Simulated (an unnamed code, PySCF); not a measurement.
Reaction: C2H2O (SMILES C=C=O) → C2H2O (SMILES C(#C)O)
Each species at its own B3LYP-D3(BJ)/def2-TZVP minimum (unnamed code), one conformer.

Property: isomerisation energy (enthalpy at 298 K, ideal-gas terms from PySCF's Hessians at B3LYP-D3(BJ)/def2-TZVP), in kcal/mol. UHF or UKS for unpaired electrons; spin-orbit terms are left out. CBS(X,Y): correlation extrapolated as X^-3, Hartree-Fock from the larger set (Q,5: extrapolated as (X+1)exp(-9√X)). A bracket is a step between two methods taken in the basis named. The functionals are non-relativistic, so their misses hold any scalar relativity. Double hybrids freeze cores in their MP2 part. 'core' is core correlation in cc-pwCVTZ, 'X2C' scalar relativity in cc-pVTZ-DK, both at CCSD(T).

From measured enthalpies of formation at 298 K: 33.8 kcal/mol (Active Thermochemical Tables 1.112 (ions: stationary electron), as tabulated in the package chemicals). The calculations leave out spin-orbit terms.

### Question
What does PBE/def2-TZVPD (unnamed code) give here, and how do the other levels compare?

### Answer
PBE gives 38.8 kcal/mol, 5.0 kcal/mol above it. Errors of the others: r2SCAN/def2-TZVPD (unnamed code) 6.0; PBE0/def2-TZVPD (unnamed code) 3.7; wB97M-V/def2-TZVPD (unnamed code) 2.4; B2PLYP/def2-TZVPD (unnamed code) 2.8; CCSD(T)/CBS(cc-pVQZ,cc-pV5Z) + core + X2C (unnamed code) -0.2; CCSD(T)/CBS(cc-pVQZ,cc-pV5Z) + [CCSDT(Q) - CCSD(T)]/cc-pVDZ + core + X2C (unnamed code) 0.0 kcal/mol. Nearer than PBE: PBE0/def2-TZVPD, wB97M-V/def2-TZVPD, B2PLYP/def2-TZVPD, CCSD(T)/CBS(cc-pVQZ,cc-pV5Z) + core + X2C, CCSD(T)/CBS(cc-pVQZ,cc-pV5Z) + [CCSDT(Q) - CCSD(T)]/cc-pVDZ + core + X2C.
